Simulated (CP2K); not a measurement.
# SiF2 (SMILES F[Si]F): HF/3-21G

What is the vertical singlet–triplet gap of SiF2 at HF/3-21G? 

Program for the calculation: CP2K 2026.2.

5 further runs of the same task are left out: 1 that didn't finish, 4 set aside as unsound or not needed.

**1. The system as given**

SiF2 has 3 atoms, charge 0, and is taken as a singlet. SMILES: `F[Si]F`. The coordinates come from a PBE0-D4/def2-TZVP relaxation.

Bond lengths: F1–Si2 1.602 Å, Si2–F3 1.602 Å. Angles: F1–Si2–F3 100.6°.

**2. The energy at HF/3-21G**

molecule.xyz

```xyz
3

F      0.166300     1.246800     0.229400
Si    -0.594900    -0.046400    -0.330100
F      0.428600    -1.200400     0.100700
```

qs.inp

```
&GLOBAL
    PROJECT_NAME qs
    RUN_TYPE ENERGY
    PRINT_LEVEL MEDIUM
&END GLOBAL

&FORCE_EVAL
    METHOD Quickstep
    &DFT
        BASIS_SET_FILE_NAME ./3_21g.basis
        POTENTIAL_FILE_NAME POTENTIAL
        # Quickstep
        &QS
            METHOD GAPW
            EPS_DEFAULT 1.0E-10
        &END QS
        # real-space grids
        &MGRID
            CUTOFF 280
            REL_CUTOFF 50
            NGRIDS 4
        &END MGRID
        # isolated system
        &POISSON
            PERIODIC NONE
            POISSON_SOLVER MULTIPOLE
        &END POISSON
        &SCF
            SCF_GUESS ATOMIC
            EPS_SCF 1.0E-07
            MAX_SCF 80
            ADDED_MOS 10
            &DIAGONALIZATION
                ALGORITHM STANDARD
            &END DIAGONALIZATION
            &MIXING
                METHOD DIRECT_P_MIXING
                ALPHA 0.4
            &END MIXING
        &END SCF
        # exchange and correlation
        &XC
            &XC_FUNCTIONAL NONE
            &END XC_FUNCTIONAL
            # exact exchange
            &HF
                FRACTION 1
                &SCREENING
                    EPS_SCHWARZ 1.0E-10
                &END SCREENING
                &MEMORY
                    MAX_MEMORY 1050
                &END MEMORY
            &END HF
        &END XC
        &PRINT
            &MOMENTS
                PERIODIC F
                REFERENCE COM
                MAX_MOMENT 1
            &END MOMENTS
            &MO ON
                ENERGIES T
                OCCUPATION_NUMBERS T
                NDIGITS 6
                &EACH
                    QS_SCF 0
                &END EACH
                ADD_LAST NUMERIC
            &END MO
            &LOWDIN ON
            &END LOWDIN
            &HIRSHFELD OFF
            &END HIRSHFELD
        &END PRINT
    &END DFT
    &SUBSYS
        # box in angstrom
        &CELL
            ABC 8 9.4 7.6
            PERIODIC NONE
        &END CELL
        &TOPOLOGY
            COORD_FILE_NAME molecule.xyz
            COORD_FILE_FORMAT XYZ
            &CENTER_COORDINATES
            &END CENTER_COORDINATES
        &END TOPOLOGY
        &KIND F
            BASIS_SET 3-21G
            POTENTIAL ALL
            LEBEDEV_GRID 194
            RADIAL_GRID 100
        &END KIND
        &KIND Si
            BASIS_SET 3-21G
            POTENTIAL ALL
            LEBEDEV_GRID 194
            RADIAL_GRID 100
        &END KIND
    &END SUBSYS
&END FORCE_EVAL
```

On the command line:

```console
$ OMP_NUM_THREADS=1 cp2k.psmp -i qs.inp -o qs.out
```

The log of the run, shortened:

```text
CP2K| version string:                                       CP2K version 2026.2
[...]
 GLOBAL| Method name                                                        CP2K
[...]
 GLOBAL| Run type                                                         ENERGY
[...]
 DFT| Spin restricted Kohn-Sham (RKS) calculation                            RKS
 DFT| Multiplicity                                                             1
[...]
 DFT| Charge                                                                   0
[...]
 QS| Method:                                                                GAPW
[...]
 QS| Density cutoff [a.u.]:                                                140.0
[...]
 QS| Relative density cutoff [a.u.]:                                        25.0
[...]
                             - Atoms:                                          3
[...]
                             - Spherical basis functions:                     31
[...]
 Number of electrons:                                                         32
[...]
     1 P_Mix/Diag. 0.40E+00    0.3     0.25854926      -485.1726218285 -4.85E+02
[...]
    14 DIIS/Diag.  0.12E-06    0.1     0.00000005      -485.3005320554 -5.85E-12
  *** SCF run converged in    14 steps ***
[...]
  Overlap energy of the core charge distribution:               0.00000006045143
  Self energy of the core charge distribution:               -334.78718661432390
  Core Hamiltonian energy:                                   -168.68867308938641
  Hartree energy:                                              48.42025965283179
  Exchange-correlation energy:                                  0.00000000000000
  Hartree-Fock Exchange energy:                               -40.62623315036804
[...]
                     Mulliken Population Analysis
 #  Atom  Element  Kind  Atomic population                           Net charge
       1     F        1          9.546502                             -0.546502
       2     Si       2         12.907262                              1.092738
       3     F        1          9.546235                             -0.546235
 # Total charge                             32.000000                 -0.000000
[...]
  Dipole moment [Debye]
    X= -0.1324756E+01 Y= -0.1082983E+00 Z= -0.7283503E+00  Total=      1.5156522
 ENERGY| Total FORCE_EVAL ( QS ) energy [hartree]           -485.300532055379165
[...]
```

Run time: 2.1 s. Hardware: 1 thread of Arm Neoverse V2, shared host; peak memory 0.34 GiB.

**3. The triplet, same level**

mol.inp

```
&GLOBAL
    PROJECT_NAME mol
    RUN_TYPE ENERGY
    PRINT_LEVEL MEDIUM
&END GLOBAL

&FORCE_EVAL
    METHOD Quickstep
    &DFT
        BASIS_SET_FILE_NAME ./3_21g.basis
        POTENTIAL_FILE_NAME POTENTIAL
        CHARGE 0
        MULTIPLICITY 3
        LSD T
        # Quickstep
        &QS
            METHOD GAPW
            EPS_DEFAULT 1.0E-10
        &END QS
        &MGRID
            CUTOFF 280
            REL_CUTOFF 50
            NGRIDS 4
        &END MGRID
        # cluster boundary conditions
        &POISSON
            PERIODIC NONE
            POISSON_SOLVER MULTIPOLE
        &END POISSON
        # SCF settings
        &SCF
            SCF_GUESS ATOMIC
            EPS_SCF 1.0E-06
            MAX_SCF 50
            &OT ON
                MINIMIZER DIIS
                PRECONDITIONER FULL_ALL
            &END OT
            &OUTER_SCF
                EPS_SCF 1.0E-06
                MAX_SCF 5
            &END OUTER_SCF
        &END SCF
        # functional
        &XC
            &XC_FUNCTIONAL NONE
            &END XC_FUNCTIONAL
            # exact exchange
            &HF
                FRACTION 1
                &SCREENING
                    EPS_SCHWARZ 1.0E-10
                    SCREEN_ON_INITIAL_P F
                &END SCREENING
                &INTERACTION_POTENTIAL
                    POTENTIAL_TYPE COULOMB
                &END INTERACTION_POTENTIAL
                &MEMORY
                    MAX_MEMORY 1050
                &END MEMORY
            &END HF
        &END XC
        &PRINT
            &MOMENTS
                PERIODIC F
                REFERENCE COM
                MAX_MOMENT 1
            &END MOMENTS
            &MO_CUBES
                NLUMO 1
                NHOMO -1
                WRITE_CUBE F
            &END MO_CUBES
            &LOWDIN ON
            &END LOWDIN
            &HIRSHFELD OFF
            &END HIRSHFELD
        &END PRINT
    &END DFT
    &SUBSYS
        &CELL
            ABC [angstrom] 8 9.4 7.6
            PERIODIC NONE
        &END CELL
        &COORD
            UNIT bohr
            F      0.3142615     2.3561105     0.4335032
            Si    -1.1241981    -0.0876833    -0.6237986
            F      0.8099366    -2.2684272     0.1902954
        &END COORD
        &TOPOLOGY
            &CENTER_COORDINATES
            &END CENTER_COORDINATES
        &END TOPOLOGY
        &KIND F
            BASIS_SET 3-21G
            POTENTIAL ALL
            LEBEDEV_GRID 194
            RADIAL_GRID 100
        &END KIND
        &KIND Si
            BASIS_SET 3-21G
            POTENTIAL ALL
            LEBEDEV_GRID 194
            RADIAL_GRID 100
        &END KIND
    &END SUBSYS
&END FORCE_EVAL
```

On the command line:

```console
$ OMP_NUM_THREADS=1 cp2k.psmp -i mol.inp > mol.out 2>&1
```

The log of the run, shortened:

```text
CP2K| version string:                                       CP2K version 2026.2
[...]
 GLOBAL| Method name                                                        CP2K
[...]
 GLOBAL| Run type                                                         ENERGY
[...]
 DFT| Spin unrestricted (spin-polarized) Kohn-Sham calculation               UKS
 DFT| Multiplicity                                                             3
[...]
 DFT| Charge                                                                   0
[...]
 QS| Method:                                                                GAPW
[...]
 QS| Density cutoff [a.u.]:                                                140.0
[...]
 QS| Relative density cutoff [a.u.]:                                        25.0
[...]
                             - Atoms:                                          3
[...]
                             - Spherical basis functions:                     31
[...]
 Number of electrons:                                                         17
[...]
     1 OT DIIS     0.15E+00    0.4     0.35196304      -462.0172959242 -4.62E+02
[...]
     9 OT DIIS     0.15E+00    0.2     0.00000078      -485.1970311136 -8.49E-10
  *** SCF run converged in     9 steps ***
[...]
  Overlap energy of the core charge distribution:               0.00000006045144
  Self energy of the core charge distribution:               -334.78718661432390
  Core Hamiltonian energy:                                   -168.59341842176426
  Hartree energy:                                              48.45396301435105
  Exchange-correlation energy:                                  0.00000000000000
  Hartree-Fock Exchange energy:                               -40.66881245107987
[...]
                     Mulliken Population Analysis
 #  Atom  Element  Kind  Atomic population (alpha,beta) Net charge  Spin moment
       1     F        1         4.813025     4.709903    -0.522927     0.103122
       2     Si       2         7.374022     5.580158     1.045820     1.793864
       3     F        1         4.812953     4.709940    -0.522893     0.103013
 # Total charge and spin       17.000000    15.000000     0.000000     2.000000
[...]
  Dipole moment [Debye]
    X= -0.3211361E+01 Y= -0.2520252E+00 Z= -0.1786594E+01  Total=      3.6835140
[...]
 HOMO - LUMO gap [eV] :   14.858651
 ENERGY| Total FORCE_EVAL ( QS ) energy [hartree]           -485.197031113554090
[...]
```

It took 11 s on 1 thread of Arm Neoverse V2, shared host; peak memory 0.36 GiB.

**4. What came out**

At HF/3-21G:

| quantity | value |
| --- | --- |
| singlet: total energy | -485.30053 Eh |
| singlet: dipole moment | 1.52 D |
| singlet: HOMO energy | -10.90 eV |
| singlet: LUMO energy | 1.20 eV |
| singlet: HOMO–LUMO gap | 12.10 eV |
| triplet: total energy | -485.19703 Eh |
| triplet: dipole moment | 3.68 D |
| triplet: HOMO energy (highest over α and β) | -7.82 eV |
| triplet: LUMO energy (lowest over α and β) | -1.24 eV |
| triplet: ⟨S²⟩ | 2.003 |
| vertical energy of the triplet above the singlet | 2.816 eV |

In words: At this shape the triplet lies 2.82 eV (272 kJ/mol) above the singlet.
